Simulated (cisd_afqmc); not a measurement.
Input (AFQMC/CISD/cc-pVDZ; cisd_afqmc is a phaseless AFQMC code with CISD trial states that reads the integrals written by the unnamed code):

Unnamed-code input:
```python
import cisd_afqmc

open("ham.yaml", "w").write("""\
crystal:
  periodic: [false, false, false]
  atoms:
    - {symbol: C, position_ang: [0.48304198, 0.20875419, 0.25516133]}
    - {symbol: N, position_ang: [-0.60429218, -0.12725579, -0.30086584]}
    - {symbol: H, position_ang: [0.66439930, 1.27181251, 0.48586553]}
    - {symbol: H, position_ang: [1.29259620, -0.49055918, 0.53905892]}
    - {symbol: H, position_ang: [-0.62520210, -1.14298790, -0.44983150]}
basis:
  gaussian:
    orbitals: cc-pVDZ
magnetization: {spin_polarized: false}
correlation: {method: ccsd, electrons: outside_noble_gas, hamiltonian_folder: ham}
""")
rep = cisd_afqmc.dft("ham.yaml")
e_ccsd = rep["correlation"]["coupled_cluster"]["energy"]["hartree"]
out = cisd_afqmc.run("ham", e_ccsd, trial="CISD", walkers=2000, populations=1, threads=12, dt=0.005, steps=40, early=24, settle=10, least=100,
    cut=5e-5, rank_cut=2e-4, target=0.0004, seconds=1000, seed=4, memory=62639, gpu=True)
```

Output:

```
orbitals 41, occupied [6], factors 236 of 396, rank of the doubles 114 of 210
E(HF) = -94.038817
E(CCSD) on the cut factors = -94.364112, shift to the whole factors -0.000011
Energy of the trial state on the determinant = -94.364124
  tau behind 7.2 of longer steps, mean of the populations' last blocks
   2.0  -94.37568
   4.0  -94.37559
   6.0  -94.37557
   8.0  -94.37581
  10.0  -94.37508
  12.0  -94.37539
  14.0  -94.37596
  16.0  -94.37570
  18.0  -94.37546
  20.0  -94.37537
  22.0  -94.37533
blocks 100 (0 outliers left out), error by blocks joined: 1: 0.00011, 2: 0.00014, 4: 0.00017, 8: 0.00014
E(AFQMC/CISD) = -94.37553 +/- 0.00017
```
